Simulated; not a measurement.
Reaction (substitution at a C–O bond): `C=C(O)OC` + `FCS` → `C=C(O)SCF` + CH₃OH

Isolated molecules relaxed with PBE0-D4/def2-TZVP; ΔE leaves out vibrations. CCSD(T)/CBS is the MP2 limit (def2-TZVPP, def2-QZVPP) plus CCSD(T) − MP2 in def2-TZVPP, frozen cores. This one scheme is used for every species. Functionals use def2-TZVPP. Each species was taken in one conformer, which may not be the lowest.

| level | ΔE (kJ/mol) |
| --- | --- |
| PBE-D4 | 1.2 |
| PBE0-D4 | 6.6 |
| MP2/def2-QZVPP | -1.6 |
| SCS-MP2/def2-QZVPP | 1.6 |

Question: What does CCSD(T)/CBS give? (Best estimate.)

Answer: The calculation gave: +1.7 kJ/mol. The listed levels differ from it by -0.5, 4.9, -3.3, -0.1 kJ/mol.

Largest T1 diagnostic among the species: 0.013.

The D4 term adds −4.6 kJ/mol with B3LYP and −2.4 kJ/mol with PBE0; it sums over pairs of atoms, weighted by their polarisabilities, and B3LYP, whose exchange is more repulsive, gets the larger term. From PBE to PBE0 (25 % exact exchange), in def2-TZVPP and without D4, ΔE moves by +5.0 kJ/mol.

B3LYP here is the variant with VWN-RPA as its local correlation; programs differ in this.

CCSD(T)/CBS has its own doubt, a few kJ/mol and more with outer-core shells, so smaller differences from it don't rank the levels.

Wall times of runs on species here (6 to 11 atoms): PBE0-D4/def2-TZVPP single point (4 runs), 1.2 to 2.3 s each on 2 to 4 threads; CCSD(T)/def2-QZVPP single point, 87 s on 2 threads. They ran on various Arm Neoverse and Intel Xeon processors (where recorded). Some hosts were shared with other jobs. The program was a development build.
